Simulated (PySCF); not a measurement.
# One shape, several levels: AlHCl2 (SMILES [H][Al]([Cl])[Cl])

Wanted: a comparison of 6 runs (B3LYP/STO-6G, PBE0/STO-6G, MP2/STO-6G, CCSDTQ/STO-6G, CCSD(T)/STO-6G, FCI/STO-6G) of AlHCl2. Input form: a Python script.

The calculation is run with PySCF 2.14.0.

11 further runs of the same task are left out: 11 set aside as unsound or not needed.

### Step 1. The molecule

The species is AlHCl2 (4 atoms), meant as a singlet with charge 0. SMILES: `[H][Al]([Cl])[Cl]`. The Al1–H4 distance was set to 2.739 Å, away from the relaxed value. At this shape a bond of the SMILES string is far longer than usual.

Bond lengths: Al1–Cl2 2.022 Å, Al1–Cl3 2.023 Å. Angles: Cl2–Al1–Cl3 124.1°.

### Step 2. The energy at B3LYP/STO-6G (run 1)

Input file start.xyz:

```xyz
4

Al     0.576769     0.964100    -0.002340
Cl     2.596369     0.862160     0.012360
Cl    -0.471161     2.694650    -0.017750
H     -0.828410    -1.386630     0.001980
```

Input file input.py:

```python
from pyscf import gto, dft

mol = gto.M(
    atom='start.xyz',
    verbose=4,
    charge=0,
    spin=0,
    basis='sto-6g',
    max_memory=1860,
)

mf = dft.RKS(mol, xc='b3lyp')
mf.conv_tol = 1e-10
mf.grids.level = 5
mf.kernel()
if not mf.converged:
    mf = mf.newton().run(mf.mo_coeff, mf.mo_occ)

e_tot = mf.e_tot
print('E(%s) = %.9f' % ('B3LYP', e_tot))
```

On the command line:

```
$ OMP_NUM_THREADS=1 python input.py
```

The log of the run:

```text
PySCF version 2.14.0

[... 76 lines left out ...]
converged SCF energy = -1159.29121893065
E(B3LYP) = -1159.291218931
```

It took 4.8 s on 1 thread of Arm Neoverse V2, shared host; peak memory 0.23 GiB.

### Step 3. The energy at PBE0/STO-6G (run 2)

Input file calc.py:

```python
from pyscf import gto, dft

system = gto.M(
    atom='''
Al   0.576769   0.964100  -0.002340
Cl   2.596369   0.862160   0.012360
Cl  -0.471161   2.694650  -0.017750
H   -0.828410  -1.386630   0.001980
''',
    basis='sto-6g',
    verbose=3,
    max_memory=1860,
)

mf = dft.RKS(system)
mf.xc = 'pbe0'
mf.grids.level = 5
mf.conv_tol = 1e-10
mf.kernel()
if not mf.converged:
    mf = mf.newton().run(mf.mo_coeff, mf.mo_occ)

e_tot = mf.e_tot
print(f'total energy: {e_tot:.8f} hartree')
```

On the command line:

```
$ OMP_NUM_THREADS=1 python calc.py
```

The log of the run:

```text
converged SCF energy = -1158.89778897519
total energy: -1158.89778898 hartree
```

Wall time 4.2 s (1 thread of Arm Neoverse V2, shared host); peak memory 0.23 GiB.

Run 3 isn't shown in full; the table further down has it.

### Step 4. A single-point energy at CCSDTQ/STO-6G (run 4)

Input file calc.py:

```python
from pyscf import gto, cc

molecule = gto.M(
    atom='''
Al   0.576769   0.964100  -0.002340
Cl   2.596369   0.862160   0.012360
Cl  -0.471161   2.694650  -0.017750
H   -0.828410  -1.386630   0.001980
''',
    max_memory=1860,
    spin=0,
    basis='sto-6g',
    verbose=3,
    charge=0,
)

mf = molecule.RHF()
mf.conv_tol = 1e-10
mf.kernel()
if not mf.converged:
    mf = mf.newton().run(mf.mo_coeff, mf.mo_occ)

mycc = cc.CCSDTQ(mf, frozen=15)
mycc.kernel()
e_final = mycc.e_tot
print('Final energy', e_final)
```

On the command line:

```
$ OMP_NUM_THREADS=1 python calc.py
```

The log of the run:

```text
converged SCF energy = -1157.47222513183
_make_eris_incore_RCCSDTQ
RCCSDTQ converged
E(RCCSDTQ) = -1157.603219108054   E_corr = -0.1309939762209892
E_corr(same-spin) = -0.00587271624722919
E_corr(oppo-spin) = -0.12512125997376
Final energy -1157.6032191080535
```

It took 14 s on 1 thread of Arm Neoverse V2, shared host; peak memory 0.14 GiB.

Run 5 isn't shown in full; the table further down has it.

### Step 5. A single-point energy at FCI/STO-6G (run 6)

Input file calc.py:

```python
from pyscf import gto, mcscf

mol = gto.M(
    atom=[
    ('Al', (0.576769, 0.964100, -0.002340)),
    ('Cl', (2.596369, 0.862160, 0.012360)),
    ('Cl', (-0.471161, 2.694650, -0.017750)),
    ('H', (-0.828410, -1.386630, 0.001980)),
],
    charge=0,
    max_memory=1860,
    basis='sto-6g',
    verbose=4,
)

hf = mol.RHF()
hf.conv_tol = 1e-10
hf.kernel()
if not hf.converged:
    hf = hf.newton().run(hf.mo_coeff, hf.mo_occ)

cas = mcscf.CASCI(hf, hf.mo_coeff.shape[-1] - 15, (mol.nelec[0] - 15, mol.nelec[1] - 15))  # full CI above the frozen core
cas.fix_spin_(ss=0.0)
cas.kernel()
etot = cas.e_tot
print('E = %.10f Eh' % etot)
```

On the command line:

```
$ OMP_NUM_THREADS=1 python calc.py
```

The log of the run:

```text
PySCF version 2.14.0

[... 54 lines left out ...]
converged SCF energy = -1157.47222513183
[... 1 line left out ...]
******** <class 'pyscf.mcscf.casci.CASCI'> ********
CAS (9e+9e, 13o), ncore = 15, nvir = 0
natorb = False
canonicalization = True
sorting_mo_energy = False
******** <class 'pyscf.fci.addons.SpinPenaltyFCISolver'> ********
max. cycles = 200
conv_tol = 1e-08
davidson only = True
linear dependence = 1e-12
level shift = 0.001
max iter space = 12
nroots = 1
pspace_size = 400
spin = None
Density matrix diagonal elements [1.99819497 1.99865308 1.98269657 1.98948049 1.99285014 1.992944
 1.99694458 1.99741132 1.54390106 0.45604707 0.01527383 0.02536181
 0.01024108]
CASCI converged
CASCI E = -1157.60320020474  E(CI) = -52.1395197325983  S^2 = 0.0000000
E = -1157.6032002047 Eh
```

Wall time 12 s (1 thread of Arm Neoverse V2, shared host); peak memory 0.22 GiB.

### Step 6. Overview of the runs

```tsv
run	level	integration grid	frozen core orbitals	energy (Eh)	dipole moment (D) of the reference	HOMO energy (eV)	LUMO energy (eV)	wall time
1	B3LYP/STO-6G	5	–	-1159.291219	0.75	-4.18	-0.49	4.8 s
2	PBE0/STO-6G	5	–	-1158.897789	0.90	-4.29	-0.26	4.2 s
3	MP2/STO-6G	–	15	-1157.549441	0.77	-6.04	2.95	1 s
4	CCSDTQ/STO-6G	–	15	-1157.603219	0.77	-6.04	2.95	14 s
5	CCSD(T)/STO-6G	–	15	-1157.602905	0.77	-6.04	2.95	1.1 s
6	FCI/STO-6G	–	15	-1157.603200	0.77	-6.04	2.95	12 s
```

### Step 7. Summary of results

| quantity | value |
| --- | --- |
| run 6: total energy | -1157.60320 Eh |
| run 6: dipole moment (Hartree–Fock density) | 0.77 D |
| run 6: HOMO energy (Hartree–Fock orbitals) | -6.04 eV |
| run 6: LUMO energy (Hartree–Fock orbitals) | 2.95 eV |
| run 6: HOMO–LUMO gap (Hartree–Fock orbitals) | 8.99 eV |
| run 6: correlation energy (15 core orbitals frozen) | -131.0 mEh |

**Reading.** Against full CI in this basis: MP2 +53.8 mEh; CCSDTQ -0.0 mEh; CCSD(T) +0.3 mEh. Totals of different functionals can't be ranked against each other. In runs 1, 2, 3, 4, 5, 6 the basis is minimal, so the values are rough. All runs together took 36 s, the longest 14 s.
